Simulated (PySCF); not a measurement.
Compound: 2-methyl-3-butenenitrile, C5H7N.
Numbering: `[CH2:1]=[CH:2][C@@H:3]([CH3:4])[C:5]#[N:6]` (hydrogens: H7, H8 on C1; H9 on C2; H10 on C3; H11, H12, H13 on C4)

Computed with PySCF at PBE0/def2-SVPD, non-relativistic, on one gas-phase PBE0-D3(BJ)/def2-SVP geometry that isn't relaxed in the solvent. The solvent is an IEF-PCM continuum (Bondi radii, 1.10 Å for H, scaled by 1.2). Only the electrostatic response of the medium enters.

Gas phase at PBE0/def2-SVPD: HOMO -8.22 eV, LUMO -0.53 eV, dipole 4.09 D.

What does the continuum do to the energy, the frontier levels and the dipole at PBE0/def2-SVPD in benzene and acetonitrile?

| solvent | ε | E(solvent) − E(gas) (kcal/mol) | polarisation term (kcal/mol) | distortion of the solute (kcal/mol) | HOMO (eV) | LUMO (eV) | dipole (D) |
| --- | --- | --- | --- | --- | --- | --- | --- |
| benzene | 2.271 | -3.19 | -3.50 | 0.31 | -8.07 | -0.40 | 4.63 |
| acetonitrile | 35.69 | -6.92 | -8.41 | 1.49 | -7.94 | -0.30 | 5.26 |

The polarisation term is half the interaction of the solute with the surface charges that it induces; the rest is the cost of distorting the solute's density. The sum is the electrostatic part of solvation alone. From benzene to acetonitrile the lowering changes by a factor 2.17, Onsager's factor (ε − 1)/(2ε + 1) by 2.09 and ε itself by 15.7.

Which radius a makes the point-dipole formula ΔE = −[(ε − 1)/(2ε + 1)]·μ²/a³ give the value in acetonitrile, with the gas-phase dipole?

μ = 1.609 au and |ΔE| = 0.01103 Eh give a = 2.55 Å; the farthest nucleus lies 3.06 Å from the centroid of the nuclei, so such a sphere wouldn't even hold the nuclei. The formula assumes a rigid point dipole at the centre of a sphere.

How does the static polarisability (PBE0/def2-SVPD, frozen core, with the continuum's full static response) change?

| medium | isotropic (au) | principal values (au) | ⟨r²⟩ of the electrons (bohr²) |
| --- | --- | --- | --- |
| gas | 64.8 | 53.0, 61.0, 80.3 | 651.9 |
| benzene | 73.5 | 60.1, 68.7, 91.6 | 652.3 |
| acetonitrile | 86.3 | 72.1, 80.0, 106.7 | 652.9 |

The isotropic value in acetonitrile is 1.33 times the gas-phase one; no cavity-field correction is applied. ⟨r²⟩ is taken about the centre of nuclear charge.

Shape of the structure used: `[CH2:1]=[CH:2][C@@H:3]([CH3:4])[C:5]#[N:6]`: C1–C2–C3–C4 116°.

Timing: 3 timed runs behind this (TDDFT PBE0/def2-SVPD; inputs of 13 atoms) needed 41 to 46 s of wall time each, on one thread (processor not recorded).
